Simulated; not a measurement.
We consider 1T (CdI2-type) ZrTe2, described by PBE-D3(BJ) (plane waves, PAW).

Numerical settings: plane-wave cutoff 520 eV, 18×18×8 k mesh (along the axes of the cell as run), Fermi–Dirac smearing 0.05 eV, scalar-relativistic PAW data made under PBE.

Computed at the level's own relaxed cell.

**Question.** Give the computed equilibrium volume per atom, bulk modulus, lattice constant a and c axis length.

**Answer.** 
- equilibrium volume per atom: 28.40 Å³/atom
- bulk modulus: 33.6 GPa
- lattice constant a: 3.876 Å
- c axis length: 6.550 Å

The run finds no gap.

Note: the relaxation could not lower the start's symmetry, so the cell can be a saddle point above a distorted one; the bulk modulus comes from volumes at which shape and atoms were relaxed.

Spin–orbit coupling is not included; it can open a gap where bands touch, and shift volumes and moduli.

It cost around 12 core-minutes (rough) of CPU time.
